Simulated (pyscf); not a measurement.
PySCF, gas phase, ωB97X-D3(BJ)/def2-SVP geometries.

Question: Estimate by transition-state theory the rate constant of HO–Ti(OH)(F)–F + H₂ → H₂O + HO–TiH(F)–F (singlet surface; O–Ti, H–H broken, H–O, H–Ti formed) at 600 K, with ωB97M-D3(BJ)/def2-TZVP energies (ideal gas, 1 atm, RRHO with modes under 100 cm⁻¹ raised to 100, one conformer, R ln 2 for chiral ones without a mode under 150 cm⁻¹; no tunnelling).

Answer: The electronic barrier is 35.4 kcal/mol and the thermal terms add +21.0, so ΔG‡ = 56.4 kcal/mol. With k_BT/h = 1.25e+13 s⁻¹ and RT = 1.192 kcal/mol, and a volume of 8.18e-20 cm³ per molecule at 1 atm, k = 2.9e-27 cm³ molecule⁻¹ s⁻¹. Wigner's tunnelling factor for 1246i cm⁻¹ would be 1.37. A shift of 1 kcal/mol in the barrier changes k by a factor 2.3. On the product side the descent ends in an adduct with a O–Ti contact, 13.5 kcal/mol under the separated species and 15.9 kcal/mol under the saddle at ωB97X-D3(BJ)/def2-TZVP. What is counted as broken (O–Ti) persists as a longer contact in the product adduct; parting that adduct is a step of its own. At the saddle there is also a short H–Ti contact that neither side keeps. One saddle was located; it need not be the lowest between these sides.
